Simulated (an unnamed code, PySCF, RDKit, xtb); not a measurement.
**C2NP: a search for the lowest isomer**

Only the formula C2NP is given. Aim: find the structure of lowest free energy at 298.15 K, then its properties.

Plan: many cheap relaxations first (GFN2-xTB), then density-functional screening, relaxation at B3LYP-D3(BJ)/def2-SVP, vibrations and a final energy. The numbers are computed, not measured.

7 further runs of the same task are left out: 7 set aside as unsound or not needed.

## (1) Drawing up candidates

All bonding patterns within simple valence rules are listed by program: one Lewis structure each, at most two rings and one unusual centre or charged pair. O–O, O–halogen and N–halogen bonds and N–N–N chains are not drawn. That gives 6 candidates.

| label | SMILES | spin |
| --- | --- | --- |
| c455 | N1=C2P=C12 | singlet |
| c535 | [C-]#[P+]C#N | singlet |
| c575 | [C]=C1N=P1 | triplet |
| c590 | [C-]#[N+]C#P | singlet |
| c855 | [C]=C1N=P1 | singlet |
| c964 | N#CC#P | singlet |

Candidates are built by distance geometry, with a force field where one applies, in up to four conformers (letters a to d). 5 starts with atoms placed at random are added, to find patterns that the rules miss.

## (2) Search with GFN2-xTB

All 11 starts are relaxed the same way. One of them, c355 (atoms placed at random), in full:

Input file start.xyz:

```xyz
4
c355
C     -1.387220    -0.724880     0.402800
C      0.063360    -0.860520     1.024480
N      0.387470     0.801380    -1.418880
P     -0.026550     0.911290     0.425950
```

On the command line:

```bash
xtb start.xyz --gfn 2 --opt
```

Log (excerpt; [...] marks lines left out):

```text
* xtb version 6.7.1
[...]
          :  # basis functions                  22          :
[...]
          :  # electrons                        18          :
[...]
          :  Hamiltonian                  GFN2-xTB          :
[...]
          :  net charge                          0          :
          :  unpaired electrons                  0          :
[...]
   *** convergence criteria satisfied after 29 iterations ***
[...]
   *** GEOMETRY OPTIMIZATION CONVERGED AFTER 24 ITERATIONS ***
[...]
   *** convergence criteria satisfied after 3 iterations ***
[...]
         ::                     SUMMARY                     ::
         :::::::::::::::::::::::::::::::::::::::::::::::::::::
         :: total energy              -9.475592159190 Eh    ::
         :: gradient norm              0.000452869783 Eh/a0 ::
         :: HOMO-LUMO gap              1.462176655350 eV    ::
         ::.................................................::
         :: SCC energy                -9.656892888142 Eh    ::
         :: -> isotropic ES            0.005014834262 Eh    ::
         :: -> anisotropic ES          0.006847019454 Eh    ::
         :: -> anisotropic XC          0.011650662051 Eh    ::
         :: -> dispersion             -0.002532440862 Eh    ::
         :: repulsion energy           0.181300728953 Eh    ::
         :: add. restraining           0.000000000000 Eh    ::
         :: total charge              -0.000000000000 e     ::
         :::::::::::::::::::::::::::::::::::::::::::::::::::::
[...]
         9        2.0000           -0.4247263             -11.5574 (HOMO)
        10                         -0.3709923             -10.0952 (LUMO)
[...]
     #   Z          covCN         q      C6AA      α(0)
     1   6 C        0.991    -0.112    39.575    10.571
     2   6 C        1.907    -0.008    31.316     9.038
     3   7 N        0.861    -0.177    25.116     7.275
     4  15 P        1.797     0.297   165.489    24.299
[...]
     #   Z sym  total        # sym  WBO       # sym  WBO       # sym  WBO
 ---------------------------------------------------------------------------
     1   6 C    3.542 --     2 C    2.922     3 N    0.363     4 P    0.257
     2   6 C    3.860 --     1 C    2.922     4 P    0.838     3 N    0.101
     3   7 N    3.136 --     4 P    2.673     1 C    0.363     2 C    0.101
     4  15 P    3.767 --     3 N    2.673     2 C    0.838     1 C    0.257
 ---------------------------------------------------------------------------
[...]
molecular dipole:
                 x           y           z       tot (Debye)
 q only:        0.340       0.395       0.283
   full:        0.435       0.490       0.510       2.110
molecular quadrupole (traceless):
[...]
          | TOTAL ENERGY               -9.475592159190 Eh   |
          | GRADIENT NORM               0.000452869783 Eh/α |
          | HOMO-LUMO GAP               1.462176655350 eV   |
           -------------------------------------------------
[...]
```

## (3) What the search left

11 of the 11 relaxations converged; 5 ended on a minimum already found. 6 distinct structures remain:

| label | start | SMILES after | spin | energy (kcal/mol) | note |
| --- | --- | --- | --- | --- | --- |
| c535a | drawn and random | N#CC#P | singlet | 0.0 | bonds changed |
| c162 | random and drawn | [C-]#[N+]C#P | singlet | 19.4 |  |
| c455a | drawn and random | [P][C]1[C][N]1 ‡ | singlet | 58.6 | bonds changed |
| c023 | random and drawn | [C]=C1N=P1 | singlet | 62.9 |  |
| c355 | random | [C][C][P][N] ‡ | singlet | 85.1 |  |
| c575a | drawn | [C]1[C]2[N][P]12 ‡ | triplet | 89.1 | bonds changed |

‡ marks the bonded skeleton alone, with all bonds drawn single: no Lewis structure was assigned that passes a check against the bond lengths.

GFN2-xTB has no spin polarisation, so it can't rank spin states and is rough for open shells.

## (4) Single points on the low minima

A choice of the minima (the low ones first, few conformers of a pattern, up to a cap) and the lowest that fell apart get a single point at r2SCAN-D4/def2-SVP on the tight-binding geometry, and one at HF/STO-3G for comparison. The lowest singlets are also tried as triplets at the same geometry (label ending in t). The first, c535a:

Input file input.yaml:

```yaml
crystal:
  periodic: [false, false, false]
  atoms:
    - {symbol: C, position_ang: [-1.609781, 2.970853, 0.785170]}
    - {symbol: C, position_ang: [-0.976947, 2.361580, -0.234222]}
    - {symbol: "N", position_ang: [-0.434279, 1.838682, -1.110166]}
    - {symbol: P, position_ang: [-2.339960, 3.680304, 1.972443]}
basis:
  gaussian:
    orbitals: def2-SVP
hamiltonian:
  xc: {name: r2SCAN}
  dispersion: d4
scf:
  lower_state_search: "off"
```

On the command line:

```bash
dft run input.yaml --threads 1 --pin off --max-ram 2610MiB --events-out events.jsonl --progress --plain --runs-dir runs
```

Log (excerpt; [...] marks lines left out):

```text
Warning: RAYON_NUM_THREADS=1 ignored (pool sized by the plan → 1); use --threads N
Functional definition: r2SCAN
  name "r2SCAN"
[...]
695 factors; their error is unknown
[...]
mean field -12842.02978101 eV, -471.9358898117 hartree, gradient 4.7e-6 eV, S^2 0.000000; 0 other end points of the search recorded, 0 dependent functions left out
reference -12842.02978671 eV, -471.9358900213 hartree; 17, 17 occupied and 43, 43 virtual orbitals, 695 factors
Total energy: -12842.05006736 eV, -471.9366353213 hartree
Checks for a lower state left out: stability, starts, cluster_reference, orbital_swaps, neighbouring_geometries, increment
```

Wall time 2.5 s (1 thread of AMD EPYC (Zen 3), shared host).

Relative energies in kcal/mol, each column from its lowest structure that stays in one piece:

| label | SMILES | spin | GFN2-xTB | HF/STO-3G | r2SCAN-D4/def2-SVP |
| --- | --- | --- | --- | --- | --- |
| c535a | N#CC#P | singlet | 0.0 | 0.0 | 0.0 |
| c162 | [C-]#[N+]C#P | singlet | 19.4 | 25.4 | 21.9 |
| c455a | [P][C]1[C][N]1 ‡ | singlet | 58.6 | 67.1 | 59.3 |
| c535at | N#CC#P | triplet | – | – | 65.3 |
| c162t | [C-]#[N+]C#P | triplet | – | – | 88.9 |
| c455at | [P][C]1[C][N]1 ‡ | triplet | – | – | 100.6 |
| c023 | [C]=C1N=P1 | singlet | 62.9 | 103.9 | 102.5 |

‡ marks the bonded skeleton alone, with all bonds drawn single: no Lewis structure was assigned that passes a check against the bond lengths.

## (5) Third filter: density-functional geometries

3 candidates are relaxed at B3LYP-D3(BJ)/def2-SVP (chosen among the lowest in one piece). The first, c535a:

Input file input.yaml:

```yaml
crystal:
  periodic: [false, false, false]
  atoms:
    - {symbol: C, position_ang: [-1.609781, 2.970853, 0.785170]}
    - {symbol: C, position_ang: [-0.976947, 2.361580, -0.234222]}
    - {symbol: N, position_ang: [-0.434279, 1.838682, -1.110166]}
    - {symbol: P, position_ang: [-2.339960, 3.680304, 1.972443]}
basis:
  gaussian:
    orbitals: def2-SVP
hamiltonian:
  xc: {name: B3LYP}
  dispersion: d3bj
scf:
  lower_state_search: "off"
relax:
  f_tol: 0.003
```

On the command line:

```bash
dft run input.yaml --threads 1 --pin off --max-ram 2610MiB --events-out events.jsonl --progress --plain --runs-dir runs
```

Log (excerpt; [...] marks lines left out):

```text
Warning: RAYON_NUM_THREADS=1 ignored (pool sized by the plan → 1); use --threads N
[...]
Functional definition: B3LYP
  name "B3LYP"
[...]
659 factors; integrals over basis functions are off by at most 2.5e-4 eV
[...]
mean field -12845.28450386 eV, -472.0554986704 hartree, gradient 1.5e-6 eV, S^2 0.000000; 0 other end points of the search recorded, 0 dependent functions left out
[...]
reference -12845.28467975 eV, -472.0555051343 hartree; 17, 17 occupied and 43, 43 virtual orbitals, 659 factors
relax step   1: F+E_penalty+E_count = -12845.44734734 eV  Δ(F+E_penalty+E_count) = +0.000e0 eV  max|allowed force component| = 1.608e0 eV/Å  Δτ_max = 0.0000 Å  (15 SCF iters, accepted)
[...]
relax step   4: F+E_penalty+E_count = -12845.48228960 eV  Δ(F+E_penalty+E_count) = -7.828e-5 eV  max|allowed force component| = 7.208e-3 eV/Å  Δτ_max = 0.0007 Å  (15 SCF iters, accepted)
[...]
relax step   5: F+E_penalty+E_count = -12845.48229501 eV  Δ(F+E_penalty+E_count) = -5.414e-6 eV  max|allowed force component| = 8.089e-4 eV/Å  Δτ_max = 0.0010 Å  (13 SCF iters, accepted)
Total energy: -12845.48247120 eV, -472.0627738360 hartree
Atom 0 at    -1.617616     2.980575     0.801433 Å, force     0.000386     0.000477     0.000809 eV/Å
Atom 1 at    -0.973160     2.358078    -0.240477 Å, force    -0.000442     0.000452     0.000590 eV/Å
Atom 2 at    -0.425224     1.829017    -1.126059 Å, force     0.000218    -0.000550    -0.000807 eV/Å
Atom 3 at    -2.344967     3.683749     1.978327 Å, force    -0.000162    -0.000378    -0.000593 eV/Å
Dipole moment:    -0.319393     0.308573     0.516485 e Å
Checks for a lower state left out: stability, starts, cluster_reference, orbital_swaps, neighbouring_geometries, increment
```

Run time: 13 s. Hardware: 1 thread of AMD EPYC (Zen 3), shared host.

Energy change by step (eV): 0.0000, -0.0324, -0.0349, -0.0349, -0.0349.

After the run. Bond lengths: C1–C2 1.374 Å, C2–N3 1.168 Å, C1–P4 1.552 Å. Angles: C1–C2–N3 180.0°, C2–C1–P4 180.0°.

## (6) After refinement

| label | spin | r2SCAN-D4/def2-SVP (kcal/mol) | B3LYP-D3(BJ)/def2-SVP, relaxed (kcal/mol) | time | note |
| --- | --- | --- | --- | --- | --- |
| c535a | singlet | 0.0 | 0.0 | 13 s |  |
| c455a | singlet | 59.3 | 21.1 | 32 s | same minimum as c162 |
| c162 | singlet | 21.9 | 21.1 | 14 s |  |

c535a: Bond lengths: C1–C2 1.374 Å, C2–N3 1.168 Å, C1–P4 1.552 Å. Angles: C1–C2–N3 180.0°, C2–C1–P4 180.0°.

c455a: Bond lengths: C1–N3 1.190 Å, C2–N3 1.305 Å, C2–P4 1.555 Å. Angles: C1–N3–C2 180.0°, N3–C2–P4 180.0°.

c162: Bond lengths: C1–N3 1.305 Å, C2–N3 1.190 Å, C1–P4 1.555 Å. Angles: C1–N3–C2 180.0°, N3–C1–P4 180.0°.

## (7) Vibrations and thermal terms

The lowest few in one piece go on as finalists. Harmonic vibrations at B3LYP-D3(BJ)/def2-SVP test each finalist and give the zero-point energy and the thermal terms. The first, c535a:

Input file input.yaml:

```yaml
crystal:
  periodic: [false, false, false]
  atoms:
    - {symbol: C, position_ang: [0.000000, 0.000000, -0.591125]}
    - {symbol: C, position_ang: [0.000000, 0.000000, 0.783067]}
    - {symbol: N, position_ang: [0.000000, 0.000000, 1.951140]}
    - {symbol: P, position_ang: [0.000000, 0.000000, -2.143082]}
basis:
  gaussian: {orbitals: def2-SVP}
hamiltonian: {xc: {name: B3LYP}, dispersion: d3bj}
scf: {lower_state_search: "off"}
phonons: {}
```

On the command line:

```bash
dft run input.yaml --threads 1 --pin off --max-ram 2610MiB --events-out events.jsonl --progress --plain --runs-dir runs
```

Log (excerpt; [...] marks lines left out):

```text
Warning: RAYON_NUM_THREADS=1 ignored (pool sized by the plan → 1); use --threads N
Functional definition: B3LYP
  name "B3LYP"
[...]
661 factors; integrals over basis functions are off by at most 4.4e-4 eV
[...]
mean field -12845.32035028 eV, -472.0568160018 hartree, gradient 1.8e-6 eV, S^2 0.000000; 0 other end points of the search recorded, 0 dependent functions left out
[...]
reference -12845.32052647 eV, -472.0568224768 hartree; 17, 17 occupied and 43, 43 virtual orbitals, 661 factors
[...]
661 factors; integrals over basis functions are off by at most 4.4e-4 eV
mean field -12845.32033155 eV, -472.0568153138 hartree, gradient 2.9e-6 eV, S^2 0.000000; 0 other end points of the search recorded, 0 dependent functions left out
[...]
reference -12845.32050775 eV, -472.0568217888 hartree; 17, 17 occupied and 43, 43 virtual orbitals, 661 factors
[...]
661 factors; integrals over basis functions are off by at most 4.4e-4 eV
[...]
661 factors; integrals over basis functions are off by at most 4.5e-4 eV
[...]
mean field -12845.32023985 eV, -472.0568119439 hartree, gradient 1.1e-6 eV, S^2 0.000000; 0 other end points of the search recorded, 0 dependent functions left out
[...]
reference -12845.32041606 eV, -472.0568184194 hartree; 17, 17 occupied and 43, 43 virtual orbitals, 661 factors
Total energy: -12845.48247161 eV, -472.0627738508 hartree
Atom 0 at     0.000000     0.000000    -0.591125 Å, force     0.000000    -0.000000    -0.000560 eV/Å
Atom 1 at     0.000000     0.000000     0.783067 Å, force    -0.000000     0.000000    -0.000935 eV/Å
Atom 2 at     0.000000     0.000000     1.951140 Å, force     0.000000    -0.000000     0.001011 eV/Å
Atom 3 at     0.000000     0.000000    -2.143082 Å, force    -0.000000     0.000000     0.000485 eV/Å
Dipole moment:    -0.000000     0.000000    -0.681165 e Å
Vibrations: 211.25 211.25 573.07 573.07 705.46 1623.75 2311.17 cm⁻¹, zero-point energy 0.384910 eV
Checks for a lower state left out: stability, starts, cluster_reference, orbital_swaps, neighbouring_geometries, increment
```

It took 48 s on 1 thread of AMD EPYC (Zen 3), shared host.

## (8) Thermal terms of the finalists

At 298.15 K and 1 atm, ideal gas, rigid rotor and harmonic oscillator:

| label | SMILES | spin | point group | lowest mode (cm⁻¹) | zero-point (kcal/mol) | G − E (kcal/mol) |
| --- | --- | --- | --- | --- | --- | --- |
| c535a | N#CC#P | singlet | C∞v | 211 | 8.9 | -6.4 |
| c162 | [C-]#[N+]C#P | singlet | C∞v | 212 | 8.5 | -6.7 |

## (9) Energies at the top level

Single points at CCSD(T)/def2-TZVPP on the refined geometries decide the order.

c535a, CCSD(T)/def2-TZVPP:

Edit input.yaml of step 7 so:

```diff
@@ -8,5 +8,8 @@
 basis:
-  gaussian: {orbitals: def2-SVP}
-hamiltonian: {xc: {name: B3LYP}, dispersion: d3bj}
-scf: {lower_state_search: "off"}
-phonons: {}
+  gaussian:
+    orbitals: def2-TZVPP
+magnetization:
+  spin_polarized: false
+correlation:
+  method: ccsd_t
+  frozen_orbitals: {"N": 1, P: 5, C: 1}
```

On the command line:

```bash
dft run input.yaml --threads 1 --pin off --max-ram 2610MiB --events-out events.jsonl --progress --plain --runs-dir runs
```

Log (excerpt; [...] marks lines left out):

```text
Warning: RAYON_NUM_THREADS=1 ignored (pool sized by the plan → 1); use --threads N
Functional definition: HF
  name "HF"
[...]
845 factors; integrals over basis functions are off by at most 1.3e-3 eV
[...]
mean field -12814.08654565 eV, -470.9089948530 hartree, gradient 9.4e-6 eV, S^2 0.000000; 0 other end points of the search recorded, 0 dependent functions left out; unrestricted orbitals would lower it
8 core orbitals not correlated: weight in the atoms' cores, before any rotation towards them, 1.000 or more for the frozen orbitals, at most 0.000 for the correlated occupied ones
reference -12814.08654565 eV, -470.9089948530 hartree; 9, 9 occupied and 118, 118 virtual orbitals, 845 factors
second order -17.12371439 eV of doubles, -0.00000000 eV of singles
cycle   1  -16.27358319 eV  change    8.5e-1 eV  update   1.4e-1
[...]
cycle  11  -17.11630111 eV  change    2.2e-5 eV  update   7.7e-6
perturbative correction -1.12999964 eV, -0.0415267207 hartree
Total energy: -12832.33284641 eV, -471.5795340378 hartree
```

Run time: 26 s. Hardware: 1 thread of AMD EPYC (Zen 3), shared host; peak memory 0.55 GiB.

## (10) c162 at CCSD(T)/def2-TZVPP

Input file input.yaml:

```yaml
crystal:
  periodic: [false, false, false]
  atoms:
    - {symbol: C, position_ang: [0.000000, 0.000000, -0.561262]}
    - {symbol: C, position_ang: [0.000000, 0.000000, 1.934155]}
    - {symbol: "N", position_ang: [0.000000, 0.000000, 0.743703]}
    - {symbol: P, position_ang: [0.000000, 0.000000, -2.116596]}
basis:
  gaussian:
    orbitals: def2-TZVPP
correlation:
  method: ccsd_t
  frozen_orbitals: {"N": 1, P: 5, C: 1}
```

On the command line:

```bash
dft run input.yaml --threads 1 --pin off --max-ram 2610MiB --events-out events.jsonl --progress --plain --runs-dir runs
```

Log (excerpt; [...] marks lines left out):

```text
Warning: RAYON_NUM_THREADS=1 ignored (pool sized by the plan → 1); use --threads N
Functional definition: HF
  name "HF"
[...]
843 factors; integrals over basis functions are off by at most 1.2e-3 eV
[...]
mean field -12813.30719601 eV, -470.8803542818 hartree, gradient 3.9e-6 eV, S^2 0.000000; 0 other end points of the search recorded, 0 dependent functions left out; unrestricted orbitals would lower it
8 core orbitals not correlated: weight in the atoms' cores, before any rotation towards them, 1.000 or more for the frozen orbitals, at most 0.000 for the correlated occupied ones
reference -12813.30719601 eV, -470.8803542818 hartree; 9, 9 occupied and 118, 118 virtual orbitals, 843 factors
second order -16.65344650 eV of doubles, -0.00000000 eV of singles
cycle   1  -16.04806219 eV  change    6.1e-1 eV  update   1.4e-1
[...]
cycle  11  -16.85034839 eV  change    1.2e-5 eV  update   4.9e-6
perturbative correction -1.11048611 eV, -0.0408096119 hartree
Total energy: -12831.26803051 eV, -471.5404027753 hartree
```

It took 22 s on 1 thread of AMD EPYC (Zen 3), shared host; peak memory 0.56 GiB.

For c535a, c162 the log finds that unrestricted Hartree-Fock orbitals lie lower, a sign to watch the closed-shell reference there.

## (11) The ranking

Energies in kcal/mol from c535a; G adds the thermal terms to the CCSD(T)/def2-TZVPP energy. The columns left of the relaxed level are at the tight-binding geometries.

| label | SMILES | spin | GFN2-xTB | HF/STO-3G | r2SCAN-D4/def2-SVP | B3LYP-D3(BJ)/def2-SVP | HF/def2-TZVPP | MP2/def2-TZVPP | CCSD(T)/def2-TZVPP | G | share at equilibrium | T1 |
| --- | --- | --- | --- | --- | --- | --- | --- | --- | --- | --- | --- | --- |
| c535a | N#CC#P | singlet | 0.0 | 0.0 | 0.0 | 0.0 | 0.0 | 0.0 | 0.0 | 0.0 | 100.0 % | 0.016 |
| c162 | [C-]#[N+]C#P | singlet | 19.4 | 25.4 | 21.9 | 21.1 | 18.0 | 28.8 | 24.6 | 24.2 | < 0.1 % | 0.019 |

Lowest found: c535a, `N#CC#P`, a singlet of point group C∞v. Bond lengths: C1–C2 1.374 Å, C2–N3 1.168 Å, C1–P4 1.552 Å. Angles: C1–C2–N3 180.0°, C2–C1–P4 180.0°.

```xyz
4

C     0.0000    0.0000   -0.5911
C     0.0000    0.0000    0.7831
N     0.0000    0.0000    1.9511
P     0.0000    0.0000   -2.1431
```

## (12) Density, orbitals and dipole (PBE0/def2-TZVPD)

Input file input.yaml:

```yaml
crystal:
  periodic: [false, false, false]
  atoms:
    - {symbol: C, position_ang: [0.000000, 0.000000, -0.591125]}
    - {symbol: C, position_ang: [0.000000, 0.000000, 0.783067]}
    - {symbol: N, position_ang: [0.000000, 0.000000, 1.951140]}
    - {symbol: P, position_ang: [0.000000, 0.000000, -2.143082]}
basis:
  gaussian: {orbitals: def2-TZVPD}
magnetization: {spin_polarized: false, initial_magnetization: 0}
hamiltonian: {xc: pbe0}
output: {forces: true, orbitals: {seedname: orbitals}}
```

On the command line:

```bash
dft run input.yaml --threads 1 --pin off --max-ram 2610MiB --events-out events.jsonl --progress --plain --runs-dir runs
```

Log (excerpt; [...] marks lines left out):

```text
Warning: RAYON_NUM_THREADS=1 ignored (pool sized by the plan → 1); use --threads N
Functional definition: PBE0
  name "PBE0"
[...]
819 factors; their error is unknown
[...]
mean field -12844.13434252 eV, -472.0132310207 hartree, gradient 5.0e-5 eV, S^2 0.000000; 0 other end points of the search recorded, 0 dependent functions left out
[...]
reference -12844.13437110 eV, -472.0132320710 hartree; 17, 17 occupied and 137, 137 virtual orbitals, 819 factors
Total energy: -12844.13437110 eV, -472.0132320710 hartree
Atom 0 at     0.000000     0.000000    -0.591125 Å, force    -0.000000     0.000000    -0.415092 eV/Å
Atom 1 at     0.000000     0.000000     0.783067 Å, force     0.000000     0.000000     0.715827 eV/Å
Atom 2 at     0.000000     0.000000     1.951140 Å, force    -0.000000    -0.000000    -1.131359 eV/Å
Atom 3 at     0.000000     0.000000    -2.143082 Å, force     0.000000    -0.000000     0.830624 eV/Å
Dipole moment:    -0.000000     0.000000    -0.741142 e Å
```

Wall time 9.9 s (1 thread of AMD EPYC (Zen 3), shared host).

(Continued in part 2 of 2.)
